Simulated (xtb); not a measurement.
xtb input (GFN-FF):

```bash
xtb mol.xyz --gfnff --opt tight --chrg 0 --uhf 0
```
mol.xyz:
```
6

C      0.00010828    -0.00148279    -0.32151983
C     -0.00039060     0.00534905     1.15985624
F     -0.00863346     1.24906228    -0.79005262
F      1.08957641    -0.62224940    -0.78105262
F     -1.08015060    -0.63766366    -0.78171222
N     -0.00077674     0.01063706     2.30647695
```

End of the output:

```
         :::::::::::::::::::::::::::::::::::::::::::::::::::::
         ::                     SUMMARY                     ::
         :::::::::::::::::::::::::::::::::::::::::::::::::::::
         :: total energy              -1.042015509241 Eh    ::
         :: gradient norm              0.000092448611 Eh/a0 ::
         ::.................................................::
         :: bond energy               -1.071084067973 Eh    ::
         :: angle energy               0.000011112002 Eh    ::
         :: torsion energy             0.000000000000 Eh    ::
         :: repulsion energy           0.067091303248 Eh    ::
         :: electrostat energy        -0.038000128494 Eh    ::
         :: dispersion energy         -0.001875960547 Eh    ::
         :: HB energy                  0.000000000000 Eh    ::
         :: XB energy                  0.000000000000 Eh    ::
         :: bonded atm energy          0.001842232523 Eh    ::
         :: external energy            0.000000000000 Eh    ::
         :: add. restraining           0.000000000000 Eh    ::
         :: total charge               0.000000000000 e     ::
         :::::::::::::::::::::::::::::::::::::::::::::::::::::

           -------------------------------------------------
          |                Property Printout                |
           -------------------------------------------------

molecular dipole:
                 x           y           z       tot (Debye)
 q only:       -0.000       0.001       0.176       0.448
           -------------------------------------------------
          |                Geometry Summary                 |
           -------------------------------------------------

      molecular mass/u    :       95.0233845
   center of mass at/Å    :        0.0000071      -0.0000976      -0.0211699
  moments of inertia/u·Å² :        0.9151485E+02   0.1684801E+03   0.1684801E+03
rotational constants/cm⁻¹ :        0.1842065E+00   0.1000571E+00   0.1000571E+00

 * 4 selected distances

     #   Z          #   Z                                           value/Å
     1   6 C        3   9 F                                       1.3463565
     1   6 C        4   9 F                                       1.3463565 (max)
     1   6 C        5   9 F                                       1.3463565
     2   6 C        6   7 N                                       1.1581931 (min)

 * 2 distinct bonds (by element types)

   Z      Z             #   av. dist./Å        max./Å        min./Å
   6 C    7 N           1     1.1581931     1.1581931     1.1581931
   6 C    9 F           3     1.3463565     1.3463565     1.3463565

optimized geometry written to: xtbopt.xyz

           -------------------------------------------------
          | TOTAL ENERGY               -1.042015509241 Eh   |
          | GRADIENT NORM               0.000092448611 Eh/α |
           -------------------------------------------------
########################################################################
Note: The following floating-point exceptions are signalling: IEEE_UNDERFLOW_FLAG IEEE_DENORMAL
normal termination of xtb
[WARNING] Runtime exception occurred
-1- gfnff_setup: Could not read topology file.
########################################################################

------------------------------------------------------------------------
------------------------------------------------------------------------
 total:
 SCF:
 ANC optimizer:
```
